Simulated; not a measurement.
Calculated with an electronic-structure code (gas phase, PBE0-D4/def2-TZVP geometries, no zero-point term in ΔE). CBS: MP2 limit from def2 TZ/QZ plus the TZ coupled-cluster correction, frozen cores. DFT in def2-TZVPP. One conformer a species, not always the lowest.

Consider the isomerisation: `CC(O)CN` → `CCOCN`.

```
             level  ΔE (kJ/mol)
         r2SCAN-D4         29.3
            B2PLYP         26.8
               PBE         27.3
              PBE0         29.8
SCS-MP2/def2-TZVPP         31.6
     HF/def2-QZVPP         16.7
    MP2/def2-QZVPP         38.5
SCS-MP2/def2-QZVPP         33.1
```

Task: What does CCSD(T)/CBS give? (Best estimate.)

Result: Computed: +35.8 kJ/mol. The listed levels differ from it by -6.5, -9.0, -8.5, -6.0, -4.2, -19.1, 2.7, -2.7 kJ/mol.

Largest T1 diagnostic among the species: 0.010.

The D4 term adds +4.3 kJ/mol with B3LYP and +2.1 kJ/mol with PBE0; it sums over pairs of atoms, weighted by their polarisabilities, and B3LYP, whose exchange is more repulsive, gets the larger term. In def2-TZVPP, CCSD(T) changes the Hartree–Fock value by +16.4 kJ/mol (the triples alone add +1.4 kJ/mol) and MP2 changes it by +20.2 kJ/mol.

CCSD(T)/CBS has its own doubt, a few kJ/mol and more with outer-core shells, so smaller differences from it don't rank the levels.

B3LYP here is the variant with VWN-RPA as its local correlation; programs differ in this.

Wall times of runs on species here (14 atoms): PBE0-D4/def2-TZVPP single point (2 runs), 1.4 to 3.2 s each; PBE0-D4/def2-TZVP relaxation (2 runs), 12 to 19 s each; MP2/def2-QZVPP single point (2 runs), 14 to 33 s each; CCSD(T)/def2-TZVPP single point (2 runs), 88 s to 5 min each. They ran on 4 threads of AMD EPYC 9R45 or Arm Neoverse V1. The hosts were shared, so the times are rough. The program was a development build.
